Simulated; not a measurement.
# hcp Ru

All values below come from PBE (plane waves, PAW).

Settings: plane-wave cutoff 500 eV, 24×24×1 k mesh (along the axes of the cell as run), Fermi–Dirac smearing 0.1 eV, scalar-relativistic PAW data made under PBE.

Cell: relaxed at this level.

- surface energy of the (0001) face = 2.61 J/m²
- work function of the (0001) face = 4.99 eV

The slab of 6 atoms is relaxed and unreconstructed.

Static lattice: no zero-point or thermal effects.

The program is a code for electronic structure.
